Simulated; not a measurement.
Results of LDA (PAW) for fcc Rh.

Numerical settings: plane-wave cutoff 520 eV, 18×18×18 k mesh, Fermi–Dirac smearing 0.1 eV, perturbation theory, force constants from a 6×6×6 q mesh, no spin polarisation, scalar-relativistic PAW data made under PBE.

Quasi-harmonic isothermal bulk modulus against temperature at zero pressure (zero-point motion included); the last value is withheld.

```tsv
T (K)	isothermal bulk modulus (GPa)
300	305.1
400	300.7
500	296.0
600	291.3
700	286.5
800	?
```

Q: Fit a straight line to the rows shown and predict the value at 800 K.

A: Means: 500 K and 295.92 GPa. Σ(T − T̄)(y − ȳ) = -4660.0 and Σ(T − T̄)² = 100000, so the slope is -0.0466 GPa/K. At 800 K: 295.92 + (-0.0466) × 300 = 281.9 GPa. The run gives 281.5 GPa.

Anharmonicity beyond the change of volume is left out.

The program is a first-principles code.
